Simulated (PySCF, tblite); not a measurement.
# Si₃H₈: changes of charge

Wanted: changes of charge for Si₃H₈ (`[H][Si]([H])([SiH3])[SiH3]`).

Programs: tblite 0.8.0 and PySCF 2.14.0, with routines of our own; each step states its level. All values are computed. Atoms count from 0.

### Step 1. The starting structure

11 atoms, charge 0, multiplicity 1; geometry from: start built from the parent or by distance geometry.

### Step 2. Geometry optimisation with GFN2-xTB

What the job is given:

```
{"job": {"kind": "relax", "xc": "GFN2-xTB", "basis": "xTB"}, "charge": 0, "multiplicity": 1}
Si    -0.720600    -0.002800    -0.527600
Si    -0.872800    -0.007800     1.765900
H     -0.269400    -1.250300     2.352300
H     -2.223100     0.095600     2.306300
H     -0.112500     1.093500     2.385100
Si     1.391900     0.012400    -1.414200
H      2.141100    -1.193600    -1.054100
H      2.198500     1.151300    -0.888700
H      1.468100     0.098400    -2.867500
H     -1.497200     1.156500    -1.038200
H     -1.493300    -1.147900    -1.071300
```

Command:

```console
$ OMP_NUM_THREADS=1 python redox_run.py task.json out
```

The driver reads the jobs from task.json and runs them one after another.

Output:

```text
step      E/eV     max force
  0    -251.29193    0.739
  1    -251.31027    0.385
  2    -251.31649    0.059
  3    -251.31670    0.043
  4    -251.31717    0.041
  5    -251.31733    0.046
  6    -251.31760    0.043
  7    -251.31776    0.040
  8    -251.31785    0.024
  9    -251.31789    0.013
 10    -251.31791    0.013
 11    -251.31793    0.011
 12    -251.31795    0.014
 13    -251.31797    0.014
 14    -251.31799    0.014
 15    -251.31801    0.010
```

Step by step:

```csv
step,energy from step 0 (eV),largest force (eV/Å)
0,0.0000,0.7393
1,-0.0183,0.3849
2,-0.0246,0.0594
3,-0.0248,0.0429
4,-0.0252,0.0413
5,-0.0254,0.0457
6,-0.0257,0.0427
7,-0.0258,0.0398
8,-0.0259,0.0239
9,-0.0260,0.0127
10,-0.0260,0.0129
11,-0.0260,0.0110
12,-0.0260,0.0137
13,-0.0260,0.0145
14,-0.0261,0.0136
15,-0.0261,0.0099
```

Distances of close pairs at the start and the end, largest changes first:

```csv
bond,before (Å),after (Å),change (Å)
Si1–H2,1.501,1.465,-0.035
Si5–H7,1.491,1.466,-0.026
Si0–Si5,2.291,2.314,+0.023
Si0–Si1,2.299,2.314,+0.015
Si0–H9,1.486,1.474,-0.012
Si0–H10,1.485,1.474,-0.011
Si1–H4,1.475,1.465,-0.009
Si5–H8,1.458,1.465,+0.007
```

The next job starts from the end point, and lists it.

### Step 3. Infrared spectrum with GFN2-xTB

What the job is given:

```
{"job": {"kind": "ir", "xc": "GFN2-xTB", "basis": "xTB"}, "charge": 0, "multiplicity": 1}
Si    -0.732404     0.003972    -0.525960
Si    -0.862143    -0.015662     1.784034
H     -0.290665    -1.241168     2.348275
H     -2.223279     0.081081     2.315098
H     -0.112047     1.097279     2.372515
Si     1.405323     0.014716    -1.411519
H      2.142959    -1.198678    -1.049111
H      2.188123     1.142899    -0.899240
H      1.461529     0.107215    -2.872040
H     -1.485975     1.158257    -1.047123
H     -1.480572    -1.144579    -1.066856
```

Output:

```text
mode    cm-1     km/mol
  1     -24.1      0.00
  2      21.0      0.00
  3      98.0      1.98
  4     318.5     50.21
  5     395.3     17.42
  6     403.4     14.22
  7     406.9      9.74
  8     457.8     14.92
  9     472.9     23.47
 10     504.3     18.01
 11     572.4      0.01
 12     621.8    821.55
 13     780.3    618.73
 14     791.4    427.98
 15     813.2     99.86
 16     821.6    208.18
 17     822.4     46.37
 18     832.3    244.91
 19     847.3     53.64
 20    2144.2    288.17
 21    2148.0    124.04
 22    2225.5     14.22
 23    2228.0     56.95
 24    2237.8    755.31
 25    2239.0    644.17
 26    2240.0    185.91
 27    2244.3    299.47
ZPE 165.753  H(298)-E 189.887  G(298)-E 81.816 kJ/mol  S 362.47 J/(mol K)
```

Which atoms move in the most intense modes:

```csv
cm⁻¹,km/mol,atoms
622,821.5,"H9 37 %, H10 36 %, Si0 13 %"
780,618.7,"H4 16 %, H2 15 %, H7 14 %, H6 14 %"
791,428.0,"H8 14 %, H3 14 %, H6 13 %, H7 12 %"
832,244.9,"H8 29 %, H3 26 %, H6 11 %, H7 11 %"
2144,288.2,"H9 60 %, H10 35 %"
2238,755.3,"H4 51 %, H7 42 %"
2239,644.2,"H2 55 %, H6 37 %"
2244,299.5,"H3 64 %, H8 20 %"
```

### Step 4. Geometry optimisation at PBE-D3(BJ)/ma-def2-SVP

The job, as its differences from that of step 3:

```diff
@@ -1,2 +1,2 @@
-{"job": {"kind": "ir", "xc": "GFN2-xTB", "basis": "xTB"}, "charge": 0, "multiplicity": 1}
+{"job": {"xc": "PBE", "basis": "ma-def2-SVP", "d3": "d3bj", "grid": 1, "kind": "geom"}, "charge": 0, "multiplicity": 1}
 Si    -0.732404     0.003972    -0.525960
```

Output:

```text
step   0  E = -872.52313423  max force = 0.015729
step   1  E = -872.52969589  max force = 0.001451
step   2  E = -872.52977526  max force = 0.000705
step   3  E = -872.52980643  max force = 0.000084
step   4  E = -872.52982220  max force = 0.000240
step   5  E = -872.52982849  max force = 0.000147
optimisation converged
```

Wall time 18 s (1 thread of Arm Neoverse V2, shared host); peak memory 0.44 GiB.

Step by step:

```csv
step,energy from step 0 (eV),largest force component (eV/Å)
0,0.0000,0.8088
1,-0.1786,0.0746
2,-0.1807,0.0363
3,-0.1816,0.0043
4,-0.1820,0.0123
5,-0.1822,0.0076
```

Close pairs (by a distance rule), those that changed most:

```csv
bond,before (Å),after (Å),change (Å)
Si1–H3,1.464,1.505,+0.041
Si5–H8,1.465,1.505,+0.041
Si1–H2,1.465,1.505,+0.040
Si1–H4,1.465,1.506,+0.040
Si5–H6,1.466,1.506,+0.040
Si0–Si1,2.314,2.354,+0.040
Si5–H7,1.466,1.506,+0.040
Si0–Si5,2.314,2.352,+0.038
```

The end geometry stands in the next job.

```csv
at the end point,value
"rotational constants (GHz, main isotopes)","8.850, 2.009, 1.739"
dipole moment (D),0.11
```

### Step 5. Single point (Si3H8): BP86-D3(BJ)/ma-def2-SVP

Geometry: PBE-D3(BJ)/ma-def2-SVP.

What the job is given:

```
{"job": {"kind": "sp", "xc": "BP86", "basis": "ma-def2-SVP", "d3": "d3bj", "grid": 2}, "charge": 0, "multiplicity": 1}
Si    -0.805232     0.032236    -0.583449
Si    -0.827657    -0.039438     1.769010
H     -0.172064    -1.307697     2.246733
H     -2.232847     0.010419     2.306672
H     -0.058039     1.132233     2.318096
Si     1.416382     0.015139    -1.356645
H      2.103235    -1.246813    -0.906797
H      2.159915     1.193099    -0.785512
H      1.475049     0.088442    -2.859154
H     -1.497890     1.283673    -1.060954
H     -1.548201    -1.156719    -1.138257
```

Output:

```text
coarse grid: 9832 points
cycle   1  E = -872.9401555609  dE = -3.358e-01  |g| = 1.552e-01  |ddm| = 2.843e+00
cycle   2  E = -872.9464617751  dE = -6.306e-03  |g| = 7.025e-02  |ddm| = 2.877e-01
cycle   3  E = -872.9479709335  dE = -1.509e-03  |g| = 3.548e-02  |ddm| = 1.384e-01
cycle   4  E = -872.9485326977  dE = -5.618e-04  |g| = 2.765e-03  |ddm| = 5.599e-02
cycle   5  E = -872.9485355754  dE = -2.878e-06  |g| = 7.846e-04  |ddm| = 6.064e-03
final grid: 78760 points
cycle   6  E = -873.0938457611  dE = -6.375e-06  |g| = 1.251e-03  |ddm| = 2.188e-02
cycle   7  E = -873.0938457185  dE =  4.260e-08  |g| = 1.292e-03  |ddm| = 4.489e-03
cycle   8  E = -873.0938463313  dE = -6.128e-07  |g| = 2.125e-04  |ddm| = 2.409e-03
cycle   9  E = -873.0938463461  dE = -1.473e-08  |g| = 1.490e-05  |ddm| = 3.479e-04
cycle  10  E = -873.0938463462  dE = -9.504e-11  |g| = 1.760e-06  |ddm| = 2.957e-05
converged SCF energy = -873.0938463462
```

Wall time 3.7 s (1 thread of Arm Neoverse V2, shared host); peak memory 0.47 GiB.

### Step 6. Single point (Si₃H₈− (doublet)): BP86-D3(BJ)/ma-def2-SVP

Geometry: PBE-D3(BJ)/ma-def2-SVP, that of another charge or spin state.

The job, as its differences from that of step 5:

```diff
@@ -1,2 +1,2 @@
-{"job": {"kind": "sp", "xc": "BP86", "basis": "ma-def2-SVP", "d3": "d3bj", "grid": 2}, "charge": 0, "multiplicity": 1}
+{"job": {"kind": "sp", "xc": "BP86", "basis": "ma-def2-SVP", "d3": "d3bj", "grid": 2}, "charge": -1, "multiplicity": 2}
 Si    -0.805232     0.032236    -0.583449
```

Output:

```text
final grid: 78760 points
cycle   1  E = -873.0107493470  dE =  2.759e-02  |g| = 2.466e-01  |ddm| = 4.238e+01
cycle   2  E = -872.8674652295  dE =  1.433e-01  |g| = 4.606e-01  |ddm| = 4.248e+01
cycle   3  E = -873.0708944621  dE = -2.034e-01  |g| = 2.890e-02  |ddm| = 1.946e+01
cycle   4  E = -873.0716063242  dE = -7.119e-04  |g| = 2.141e-02  |ddm| = 3.833e+00
cycle   5  E = -873.0719889465  dE = -3.826e-04  |g| = 6.188e-03  |ddm| = 4.078e-01
cycle   6  E = -873.0720301258  dE = -4.118e-05  |g| = 2.023e-03  |ddm| = 6.542e-01
cycle   7  E = -873.0720338341  dE = -3.708e-06  |g| = 7.133e-04  |ddm| = 8.136e-02
cycle   8  E = -873.0720340332  dE = -1.990e-07  |g| = 4.815e-04  |ddm| = 1.087e-01
cycle   9  E = -873.0720344759  dE = -4.427e-07  |g| = 1.024e-04  |ddm| = 6.218e-02
cycle  10  E = -873.0720345085  dE = -3.260e-08  |g| = 3.442e-05  |ddm| = 1.330e-02
cycle  11  E = -873.0720345164  dE = -7.897e-09  |g| = 1.354e-05  |ddm| = 7.656e-03
converged SCF energy = -873.0720345164
```

Wall time 6.7 s (1 thread of Arm Neoverse V2, shared host); peak memory 0.48 GiB.

### Step 7. Geometry optimisation with GFN2-xTB

This step treats Si3H8− (doublet).

What the job is given:

```
{"job": {"kind": "relax", "xc": "GFN2-xTB", "basis": "xTB"}, "charge": -1, "multiplicity": 2}
Si    -0.789000     0.026100    -0.588700
Si    -0.838400    -0.030800     1.746000
H     -0.154600    -1.315300     2.249900
H     -2.235300     0.025000     2.286100
H     -0.061300     1.128400     2.329400
Si     1.405400     0.013400    -1.365400
H      2.103700    -1.241000    -0.917800
H      2.171400     1.202100    -0.780500
H      1.484100     0.081600    -2.860400
H     -1.507200     1.281000    -1.055700
H     -1.555100    -1.160700    -1.145100
```

Output:

```text
step      E/eV     max force
  0    -254.12513    2.047
  1    -254.27657    1.419
  2    -254.43789    1.269
  3    -254.48354    0.559
  4    -254.53058    0.443
  5    -254.59023    0.641
  6    -254.62601    0.701
  7    -254.67314    0.499
  8    -254.69095    0.349
  9    -254.71478    0.390
 10    -254.72780    0.311
 11    -254.73735    0.261
 12    -254.74512    0.249
 13    -254.75221    0.309
 14    -254.76062    0.422
 15    -254.77066    0.382
 16    -254.77774    0.218
 17    -254.78078    0.165
 18    -254.78230    0.129
 19    -254.78394    0.108
 20    -254.78528    0.123
 21    -254.78649    0.105
 22    -254.78799    0.141
 23    -254.79043    0.161
 24    -254.79432    0.180
 25    -254.79930    0.215
 26    -254.80371    0.165
 27    -254.80666    0.135
 28    -254.80856    0.118
 29    -254.81017    0.106
 30    -254.81244    0.147
 31    -254.81574    0.210
 32    -254.82039    0.328
 33    -254.82603    0.392
 34    -254.83610    0.381
 35    -254.84986    0.331
 36    -254.85887    0.320
 37    -254.86644    0.297
 38    -254.87271    0.301
 39    -254.87850    0.232
 40    -254.89144    0.225
 41    -254.89994    0.291
 42    -254.91308    0.292
 43    -254.92239    0.348
 44    -254.93048    0.246
 45    -254.93582    0.215
 46    -254.94095    0.232
 47    -254.94890    0.304
 48    -254.95983    0.365
 49    -254.96999    0.345
 50    -254.97670    0.206
 51    -254.98087    0.179
 52    -254.98391    0.157
 53    -254.98714    0.155
 54    -254.98952    0.127
 55    -254.99132    0.110
 56    -254.99290    0.130
 57    -254.99425    0.114
 58    -254.99505    0.062
 59    -254.99531    0.030
 60    -254.99543    0.030
 61    -254.99558    0.039
 62    -254.99584    0.049
 63    -254.99616    0.048
 64    -254.99641    0.031
 65    -254.99652    0.031
 66    -254.99659    0.031
 67    -254.99672    0.034
 68    -254.99697    0.052
 69    -254.99740    0.072
 70    -254.99787    0.067
 71    -254.99811    0.037
 72    -254.99818    0.018
 73    -254.99821    0.020
 74    -254.99827    0.024
 75    -254.99836    0.026
 76    -254.99845    0.024
 77    -254.99851    0.019
 78    -254.99854    0.017
 79    -254.99857    0.016
 80    -254.99862    0.021
 81    -254.99871    0.033
 82    -254.99884    0.047
 83    -254.99900    0.047
 84    -254.99912    0.032
 85    -254.99918    0.018
 86    -254.99919    0.012
 87    -254.99920    0.007
 88    -254.99175    0.311
 89    -254.99620    0.227
 90    -255.00050    0.168
 91    -255.00101    0.132
 92    -255.00166    0.058
 93    -255.00173    0.054
 94    -255.00195    0.016
 95    -255.00196    0.014
 96    -255.00199    0.010
 97    -255.00200    0.012
 98    -255.00202    0.016
 99    -255.00204    0.017
100    -255.00207    0.014
101    -255.00209    0.018
102    -255.00212    0.019
103    -255.00216    0.021
104    -255.00220    0.028
105    -255.00225    0.026
106    -255.00231    0.020
107    -255.00236    0.020
108    -255.00240    0.018
109    -255.00245    0.021
110    -255.00252    0.030
111    -255.00262    0.035
112    -255.00275    0.040
113    -255.00290    0.038
114    -255.00307    0.035
115    -255.00323    0.034
116    -255.00335    0.032
117    -255.00344    0.030
118    -255.00352    0.031
119    -255.00363    0.044
120    -255.00381    0.056
121    -255.00402    0.046
122    -255.00419    0.035
123    -255.00428    0.023
124    -255.00434    0.022
125    -255.00443    0.031
126    -255.00453    0.045
127    -255.00466    0.053
128    -255.00478    0.035
129    -255.00486    0.018
130    -255.00490    0.019
131    -255.00495    0.021
132    -255.00502    0.030
133    -255.00514    0.046
134    -255.00527    0.046
135    -255.00537    0.026
136    -255.00542    0.017
137    -255.00545    0.024
138    -255.00550    0.026
139    -255.00561    0.034
140    -255.00594    0.054
141    -255.00622    0.054
142    -255.00645    0.046
143    -255.00655    0.036
144    -255.00666    0.046
145    -255.00677    0.049
146    -255.00722    0.053
147    -255.00743    0.046
148    -255.00773    0.036
149    -255.00786    0.023
150    -255.00794    0.023
151    -255.00802    0.027
152    -255.00820    0.044
153    -255.00860    0.064
154    -255.00920    0.067
155    -255.00947    0.065
156    -255.00978    0.028
157    -255.00986    0.025
158    -255.00994    0.022
159    -255.01006    0.028
160    -255.01025    0.045
161    -255.01057    0.054
162    -255.01089    0.042
163    -255.01113    0.019
164    -255.01122    0.023
165    -255.01125    0.025
166    -255.01129    0.017
167    -255.01134    0.018
168    -255.01140    0.020
169    -255.01148    0.026
170    -255.01154    0.022
171    -255.01159    0.019
172    -255.01163    0.016
173    -255.01167    0.027
174    -255.01175    0.040
175    -255.01189    0.052
176    -255.01211    0.051
177    -255.01234    0.031
178    -255.01251    0.027
179    -255.01259    0.022
180    -255.01264    0.021
181    -255.01271    0.019
182    -255.01279    0.030
183    -255.01289    0.030
184    -255.01299    0.017
185    -255.01303    0.011
186    -255.01305    0.010
```

Along the way: (not every step is listed)

```csv
step,energy from step 0 (eV),largest force (eV/Å)
0,0.0000,2.0474
1,-0.1514,1.4195
2,-0.3128,1.2687
3,-0.3584,0.5588
4,-0.4054,0.4426
5,-0.4651,0.6409
6,-0.5009,0.7012
7,-0.5480,0.4992
8,-0.5658,0.3489
25,-0.6742,0.2148
42,-0.7879,0.2921
59,-0.8702,0.0303
76,-0.8733,0.0242
93,-0.8766,0.0537
110,-0.8774,0.0304
127,-0.8795,0.0527
144,-0.8815,0.0460
161,-0.8854,0.0541
178,-0.8874,0.0267
181,-0.8876,0.0186
182,-0.8877,0.0302
183,-0.8878,0.0303
184,-0.8879,0.0171
185,-0.8879,0.0110
186,-0.8879,0.0103
```

Close pairs (by a distance rule), those that changed most:

```csv
bond,before (Å),after (Å),change (Å)
Si0–H10,1.518,1.574,+0.056
Si0–Si5,2.328,2.279,-0.048
Si1–H2,1.540,1.494,-0.046
Si5–H7,1.530,1.484,-0.046
Si5–H6,1.504,1.477,-0.027
Si5–H8,1.499,1.482,-0.017
Si1–H4,1.513,1.524,+0.011
Si0–H9,1.519,1.527,+0.007
```

The final coordinates are the input of the step that follows.

### Step 8. Harmonic vibrations with GFN2-xTB

What the job is given:

```
{"job": {"kind": "ir", "xc": "GFN2-xTB", "basis": "xTB"}, "charge": -1, "multiplicity": 2}
Si    -0.804261    -0.016538    -0.527388
Si    -0.735410     0.020255     1.800422
H     -0.099393    -1.264945     2.218114
H     -2.174831    -0.161433     2.180073
H     -0.355870     0.828804     3.034790
Si     1.309522    -0.025052    -1.380261
H      2.344209    -0.429550    -0.406666
H      1.939250     1.180102    -1.974939
H      1.508884    -0.984613    -2.491298
H     -1.325764     1.398932    -0.761541
H     -1.584923    -0.534325    -1.792182
```

Output:

```text
mode    cm-1     km/mol
  1      62.9      0.16
  2     102.6      1.06
  3     113.6      2.17
  4     330.1     48.46
  5     352.7     27.23
  6     378.2     39.64
  7     410.9     54.99
  8     432.1     33.52
  9     470.7     10.76
 10     503.0      6.89
 11     573.1     26.75
 12     660.5    186.88
 13     797.2    218.60
 14     836.6    538.66
 15     858.4    534.47
 16     914.8    105.03
 17     916.3    815.13
 18     963.6    174.07
 19    1018.5    352.20
 20    1271.9    694.04
 21    1642.5    595.13
 22    1666.0    557.73
 23    1873.7    700.35
 24    1917.9    403.40
 25    1998.9    657.32
 26    2039.5    641.26
 27    2081.4    342.66
ZPE 150.656  H(298)-E 173.915  G(298)-E 67.007 kJ/mol  S 358.57 J/(mol K)
```

Which atoms move in the most intense modes:

```csv
cm⁻¹,km/mol,atoms
837,538.7,"H8 37 %, H6 37 %, H7 10 %"
916,815.1,"H7 25 %, H2 24 %, H4 16 %, H6 14 %"
1272,694.0,H10 92 %
1642,595.1,"H4 79 %, H9 14 %"
1666,557.7,"H9 80 %, H4 14 %"
1874,700.4,H3 89 %
1999,657.3,"H7 75 %, H8 19 %"
2040,641.3,"H8 68 %, H6 16 %, H7 13 %"
```

### Step 9. Optimising the geometry at PBE-D3(BJ)/ma-def2-SVP

This step treats Si₃H₈− (doublet).

The job, as its differences from that of step 8:

```diff
@@ -1,2 +1,2 @@
-{"job": {"kind": "ir", "xc": "GFN2-xTB", "basis": "xTB"}, "charge": -1, "multiplicity": 2}
+{"job": {"xc": "PBE", "basis": "ma-def2-SVP", "d3": "d3bj", "grid": 1, "kind": "geom"}, "charge": -1, "multiplicity": 2}
 Si    -0.804261    -0.016538    -0.527388
```

Output:

```text
step   0  E = -872.51092419  max force = 0.018671
step   1  E = -872.52111500  max force = 0.007698
step   2  E = -872.52182883  max force = 0.004621
step   3  E = -872.52212192  max force = 0.001254
step   4  E = -872.52219715  max force = 0.000878
step   5  E = -872.52223666  max force = 0.000374
step   6  E = -872.52225511  max force = 0.000561
step   7  E = -872.52227231  max force = 0.000549
step   8  E = -872.52227883  max force = 0.000341
optimisation converged
```

Wall time 39 s (1 thread of Arm Neoverse V2, shared host); peak memory 0.44 GiB.

Relaxation path:

```csv
step,energy from step 0 (eV),largest force component (eV/Å)
0,0.0000,0.9601
1,-0.2773,0.3958
2,-0.2967,0.2376
3,-0.3047,0.0645
4,-0.3068,0.0451
5,-0.3078,0.0192
6,-0.3083,0.0288
7,-0.3088,0.0282
8,-0.3090,0.0175
```

Close pairs (by a distance rule), those that changed most:

```csv
bond,before (Å),after (Å),change (Å)
Si0–Si1,2.329,2.530,+0.201
Si0–Si5,2.279,2.363,+0.084
Si5–H6,1.477,1.520,+0.043
Si5–H8,1.482,1.524,+0.043
Si1–H4,1.524,1.563,+0.039
Si5–H7,1.484,1.523,+0.039
Si1–H2,1.494,1.526,+0.032
Si1–H3,1.500,1.529,+0.029
```

The next job starts from the end point, and lists it.

```csv
at the end point,value
point group (found at 0.08 Å tolerance),C1
"rotational constants (GHz, main isotopes)","6.999, 2.136, 1.726"
⟨S²⟩,0.754
```

### Step 10. Single point (Si3H8): BP86-D3(BJ)/ma-def2-SVP

Geometry: PBE-D3(BJ)/ma-def2-SVP, that of another charge or spin state.

What the job is given:

```
{"job": {"kind": "sp", "xc": "BP86", "basis": "ma-def2-SVP", "d3": "d3bj", "grid": 2}, "charge": 0, "multiplicity": 1}
Si    -1.015617    -0.099699    -0.654775
Si    -0.614729     0.026522     1.840342
H     -0.030152    -1.335458     2.203357
H     -2.012013    -0.015786     2.459309
H      0.120055     0.961073     2.854571
Si     1.238558    -0.016815    -1.358409
H      2.201126    -0.445641    -0.263295
H      1.784785     1.328924    -1.815824
H      1.536859    -0.939250    -2.534351
H     -1.514942     1.324750    -0.896844
H     -1.659719    -0.776266    -1.935054
```

Output:

```text
coarse grid: 9832 points
cycle   1  E = -872.8786051027  dE = -3.848e-01  |g| = 2.094e-01  |ddm| = 2.830e+00
cycle   2  E = -872.8779902495  dE =  6.149e-04  |g| = 1.992e-01  |ddm| = 5.752e-01
cycle   3  E = -872.8943134200  dE = -1.632e-02  |g| = 6.131e-02  |ddm| = 3.956e-01
cycle   4  E = -872.8960355306  dE = -1.722e-03  |g| = 9.177e-03  |ddm| = 1.104e-01
cycle   5  E = -872.8960693599  dE = -3.383e-05  |g| = 3.657e-03  |ddm| = 2.247e-02
cycle   6  E = -872.8960756043  dE = -6.244e-06  |g| = 1.059e-03  |ddm| = 8.804e-03
final grid: 78760 points
cycle   7  E = -873.0419396494  dE = -4.581e-06  |g| = 2.437e-03  |ddm| = 2.111e-02
cycle   8  E = -873.0419347057  dE =  4.944e-06  |g| = 3.921e-03  |ddm| = 1.158e-02
cycle   9  E = -873.0419423258  dE = -7.620e-06  |g| = 4.129e-04  |ddm| = 7.704e-03
cycle  10  E = -873.0419424039  dE = -7.810e-08  |g| = 9.437e-05  |ddm| = 9.383e-04
cycle  11  E = -873.0419424081  dE = -4.181e-09  |g| = 1.321e-05  |ddm| = 1.634e-04
converged SCF energy = -873.0419424081
```

It took 3.8 s on 1 thread of Arm Neoverse V2, shared host; peak memory 0.49 GiB.

### Step 11. Single point (Si3H8− (doublet)): BP86-D3(BJ)/ma-def2-SVP

Geometry: PBE-D3(BJ)/ma-def2-SVP.

The job, as its differences from that of step 10:

```diff
@@ -1,2 +1,2 @@
-{"job": {"kind": "sp", "xc": "BP86", "basis": "ma-def2-SVP", "d3": "d3bj", "grid": 2}, "charge": 0, "multiplicity": 1}
+{"job": {"kind": "sp", "xc": "BP86", "basis": "ma-def2-SVP", "d3": "d3bj", "grid": 2}, "charge": -1, "multiplicity": 2}
 Si    -1.015617    -0.099699    -0.654775
```

Output:

```text
final grid: 78760 points
cycle   1  E = -873.0286407919  dE =  3.165e-02  |g| = 2.464e-01  |ddm| = 3.004e+00
cycle   2  E = -872.9406302551  dE =  8.801e-02  |g| = 4.086e-01  |ddm| = 3.213e+00
cycle   3  E = -873.0886636715  dE = -1.480e-01  |g| = 2.615e-02  |ddm| = 1.483e+00
cycle   4  E = -873.0892366036  dE = -5.729e-04  |g| = 1.288e-02  |ddm| = 1.439e-01
cycle   5  E = -873.0893775747  dE = -1.410e-04  |g| = 4.612e-03  |ddm| = 5.965e-02
cycle   6  E = -873.0893992530  dE = -2.168e-05  |g| = 9.880e-04  |ddm| = 2.013e-02
cycle   7  E = -873.0894003158  dE = -1.063e-06  |g| = 1.991e-04  |ddm| = 5.978e-03
cycle   8  E = -873.0894003430  dE = -2.723e-08  |g| = 9.819e-05  |ddm| = 9.039e-04
cycle   9  E = -873.0894003587  dE = -1.562e-08  |g| = 3.767e-05  |ddm| = 5.589e-04
cycle  10  E = -873.0894003599  dE = -1.248e-09  |g| = 9.016e-06  |ddm| = 1.366e-04
converged SCF energy = -873.0894003599
```

It took 5.7 s on 1 thread of Arm Neoverse V2, shared host; peak memory 0.49 GiB.

(Continued in part 2 of 2.)
